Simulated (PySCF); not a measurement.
# TDDFT excited states: C5H8O

Species: C₅H₈O.
Cartesian coordinates in Å at the PBE0-D3(BJ)/def2-SVP level; atoms count from 1:
```
atom  x, y, z in Å
C1     0.7015   -1.0353    0.1906
C2     1.1259    0.4328    0.3570
C3    -0.1786    1.1885    0.2850
O4    -1.2162    0.6078    1.0571
C5    -1.1927    0.3314   -0.3329
C6    -0.5691   -0.9999   -0.6742
H7     0.4535   -1.4516    1.1769
H8     1.4944   -1.6626   -0.2412
H9     1.7710    0.7665   -0.4739
H10    1.6763    0.6132    1.2936
H11   -0.1976    2.2819    0.2064
H12   -2.0337    0.7302   -0.9126
H13   -0.3288   -1.0094   -1.7513
H14   -1.2403   -1.8509   -0.4793
```

Theory: PySCF, TDDFT B3LYP/def2-SVPD, vertical, gas phase, core orbitals frozen in the response.

| state | E (eV) | λ (nm) | f | symmetry | main configurations (H = HOMO, L = LUMO) |
| --- | --- | --- | --- | --- | --- |
| S1 | 7.06 | 175.6 | 0.0073 | A′ | H→L (97%) |
| S2 | 7.61 | 163.0 | 0.0067 | A′ | H→L+1 (67%), H-1→L (30%) |
| S3 | 7.64 | 162.3 | 0.055 | A′ | H-1→L (68%), H→L+1 (30%) |
| S4 | 7.75 | 160.0 | 0.015 | A″ | H→L+2 (98%) |
| S5 | 8.06 | 153.8 | 0.0027 | A′ | H→L+3 (90%) |
| S6 | 8.25 | 150.2 | 0.0011 | – | H-1→L+1 (97%) |

The lowest singlet comes at 176 nm (681 kJ/mol) in the vacuum ultraviolet; it is weak; its leading configuration is HOMO→LUMO (97%). The most intense listed level is S3 at 7.64 eV (162 nm, f = 0.055), 0.58 eV above S1. Löwdin shares by element: HOMO oxygen 59%, carbon 24% or more (atoms not listed hold the other 16%); LUMO carbon 32% or more, hydrogen 9% or more (atoms not listed hold the other 59%). The listed states span 1.19 eV, and the widest gap between neighbours is 0.55 eV (S1 to S2). Weighted by f, the mean energy of these states is 7.63 eV. The oscillator strengths of these states sum to 0.087; summed over the whole spectrum of an exact calculation they would give the number of electrons, 46 (Thomas–Reiche–Kuhn). No computed singlet lies in the visible range (380 to 750 nm); the lowest, at 176 nm, stands 3.80 eV above its violet end (3.26 eV). Symmetry labels in Cs follow from the direction of the transition dipole and are given only for states with f of 0.002 or more. Singlets were solved by full linear response.

One conformer stands for the species.

Run time: the TDDFT B3LYP/def2-SVPD run behind this (14 atoms in its input) took 59 s of wall time on one thread (processor not recorded).
